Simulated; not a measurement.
Starting geometry of a relaxation: Isobutane (intended: SMILES CC(C)C), every atom displaced at random, sigma 0.20 A.

```xyz
14

C     -0.1167     1.4723    -0.2962
C     -0.0153     0.1400     0.2961
C      1.4017    -0.5398     0.0713
C     -1.0243    -0.3430     0.1409
H      1.0005     1.9130    -0.3959
H     -0.2160     0.9265    -1.4956
H     -1.0763     1.5690    -0.3314
H      0.2105     0.3156     1.4748
H      1.9069     0.1409     0.0226
H      1.0002    -1.1915    -0.7813
H      1.4049    -1.7342     0.9725
H     -1.4181    -1.4425     0.9055
H     -1.8196    -0.0588     0.1680
H     -1.2385    -1.1676    -0.7512
```
Charge 0, spin multiplicity 1.

The numbers are results of B3LYP (VWN5)-D3(BJ)/def2-TZVP, restricted, not measurements.

After 8 energy evaluations the energy has fallen by 327.7 kcal/mol and the intended bonds are there. Against the start: Newly counted as bonds: C1–H6 (1.32 → 1.09 Å), C3–H11 (1.50 → 1.09 Å), C4–H12 (1.40 → 1.09 Å). The end point (C3v): minimum.

Final geometry:
Distances (Å): C1–C2 1.529, C1–H5 1.092, C1–H6 1.094, C1–H7 1.092, C2–C3 1.529, C2–C4 1.529, C2–H8 1.096, C3–H9 1.092, C3–H10 1.094, C3–H11 1.092, C4–H12 1.092, C4–H13 1.092, C4–H14 1.094; angles (°): C2–C1–H5 111.3, C2–C1–H6 110.6, C2–C1–H7 111.3, H5–C1–H6 107.7, H5–C1–H7 107.9, H6–C1–H7 107.7, C1–C2–C3 111.0, C1–C2–C4 111.0, C1–C2–H8 107.9, C3–C2–C4 111.0, C3–C2–H8 107.9, C4–C2–H8 107.9, C2–C3–H9 111.3, C2–C3–H10 110.6, C2–C3–H11 111.3, H9–C3–H10 107.7, H9–C3–H11 108.0, H10–C3–H11 107.7, C2–C4–H12 111.3, C2–C4–H13 111.3, C2–C4–H14 110.6, H12–C4–H13 108.0, H12–C4–H14 107.7, H13–C4–H14 107.7.

Bonds are judged by distance (1.2 times the sum of covalent radii, 1.32 for bridging hydrogen, 1.5 where pieces are held stiffly; atoms across a flat four-ring of two O, N, S or halogen bridges, and doubly bridged s-block atoms, are not joined).
